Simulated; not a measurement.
`CC(CF)CF` → `C[C@@H](F)[C@@H](C)F`  (isomerisation)

Program: an electronic-structure code. Geometries: PBE0-D4/def2-TZVP. ΔE: electronic, gas phase. CCSD(T)/CBS is the MP2 limit (def2-TZVPP, def2-QZVPP) plus CCSD(T) − MP2 in def2-TZVPP, frozen cores. Functionals use def2-TZVPP. Each species was taken in one conformer, which may not be the lowest.

| level | ΔE (kJ/mol) |
| --- | --- |
| PBE-D4 | -23.0 |
| BLYP-D4 | -22.3 |
| r2SCAN | -26.5 |
| LC-ωPBE | -23.2 |
| CCSD/def2-SVP | -19.7 |
| HF/def2-TZVPP | -21.7 |
| SCS-MP2/def2-TZVPP | -18.5 |
| CCSD/def2-TZVPP | -20.0 |

Problem. What does CCSD(T)/CBS give? (Best estimate.)

Solution. The program gave: -21.5 kJ/mol. The listed levels differ from it by -1.5, -0.8, -5.0, -1.7, 1.8, -0.2, 3.0, 1.5 kJ/mol.

Largest T1 diagnostic among the species: 0.010.

Leaving LDA and LC-ωPBE aside and taking each functional with its dispersion term where it has one, the values, not all of them listed here, spread over 5.3 kJ/mol, from B97M-V to revPBE-D4. LDA lies −3.6 kJ/mol from PBE without D4.

CCSD(T)/CBS has its own doubt, a few kJ/mol and more with outer-core shells, so smaller differences from it don't rank the levels.

Wall-clock times of runs on species here (14 atoms): revPBE-D4/def2-TZVPP single point (2 runs), 2.3 to 2.7 s each; CCSD(T)/def2-TZVPP single point (2 runs), 12 to 20 min each. They ran on 4 threads of AMD EPYC 7R32 or Arm Neoverse V1. The hosts were shared, so the times are rough. The program was a development build.
